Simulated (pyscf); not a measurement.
Concerted two-bond exchange: F–CH₂–F + Cl• → HF + F–CH•–Cl

Gas phase, doublet surface, charge 0. Bonds broken: F1–C2, C2–H6. Bonds formed: F1–H6, C2–Cl5. Optimised with ωB97X-D3(BJ)/def2-SVP in PySCF. Correlated levels are frozen-core, on RHF or UHF. ΔMP2 is the change of the MP2 total energy from the triple- to the quadruple-zeta basis.

Transition state (Å):

```xyz
6

F     -0.0658     0.9629     1.5624
C      0.4307     0.4635    -0.0573
F      1.3512     1.3480    -0.3267
H     -0.5494     0.6454    -0.4977
Cl     0.9350    -1.2011    -1.1339
H      0.6394    -0.2759     0.7680
```

One imaginary mode, 1093i cm⁻¹; descent along it reached the two sides named.

```json
[
 {"bond": "F1–C2", "change": "breaks", "reactant side (Å)": "1.347", "saddle": "1.766", "product side": "3.1"},
 {"bond": "C2–H6", "change": "breaks", "reactant side (Å)": "1.103", "saddle": "1.128", "product side": "3.1"},
 {"bond": "F1–H6", "change": "forms", "reactant side (Å)": "2.005", "saddle": "1.632", "product side": "0.925"},
 {"bond": "C2–Cl5", "change": "forms", "reactant side (Å)": "3.4", "saddle": "2.046", "product side": "1.711"}
]
```

Electronic energies relative to the separated reactants (eV):

| level | barrier | reaction energy | reverse barrier |
|---|---|---|---|
| ωB97X-D3(BJ)/def2-TZVP | 2.19 | +0.07 | 2.11 |
| PBE/def2-TZVP | 1.40 | -0.15 | 1.54 |
| r²SCAN/def2-TZVP | 1.63 | -0.11 | 1.74 |
| B3LYP-D3(BJ)/def2-TZVP | 1.90 | +0.07 | 1.82 |
| PBE0-D3(BJ)/def2-TZVP | 1.91 | -0.04 | 1.94 |
| M06-2X/def2-TZVP | 2.30 | +0.11 | 2.19 |
| ωB97M-D3(BJ)/def2-TZVP | 2.17 | +0.09 | 2.08 |
| HF/def2-TZVP | 3.37 | +0.55 | 2.82 |
| MP2/def2-QZVPP | 2.77 | -0.07 | 2.85 |
| CCSD/def2-TZVPP | 2.64 | +0.19 | 2.46 |
| CCSD(T)/def2-TZVPP | 2.42 | +0.12 | 2.31 |
| CCSD(T)/def2-TZVPP + ΔMP2(QZVPP) | 2.38 | +0.04 | 2.34 |

With CCSD(T)/def2-TZVPP + ΔMP2(QZVPP) energies and thermal terms (ideal gas, 1 atm, RRHO with modes under 100 cm⁻¹ raised to 100, one conformer, R ln 2 for rigid chiral ones), in eV:

```tsv
T (K)	ΔH‡	ΔG‡	ΔH	ΔG
298	2.27	2.57	-0.10	-0.23
600	2.28	2.86	-0.07	-0.37
900	2.29	3.15	-0.06	-0.52
1200	2.29	3.44	-0.07	-0.68
```

This is the saddle that the search found; another between the same sides may lie lower. The CCSD(T) − MP2 part came from the unnamed code, without density fitting, on the same reference. A UHF reference is spin-contaminated (<S²> up to 0.88), which harms MP2 most. Left out: orbital degeneracy and the spin-orbit lowering of Cl.
